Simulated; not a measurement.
**Tetradymite Sb₂Te₃: smallest direct gap on the k points sampled by level of theory**

No measured value is used here.

```csv
level (code),value (eV)
LDA+SOC,0.12
BLYP,0.06
RPBE,0.04
r²SCAN+SOC,…
HSE06+SOC,0.20
```

Q: Complete the blanks.

A: 
- r²SCAN+SOC, value (eV): 0.17

Computed values are for a static lattice. Spin–orbit coupling is included only where a level's name says +SOC; with heavier elements it mostly lowers gaps and can invert bands.  Values are at the measured cell (atoms relaxed with PBEsol). Cutoffs and k meshes differ between the levels. The program's density-functional and Hartree–Fock values are scalar-relativistic unless marked +SOC, with PAW data made under PBE.
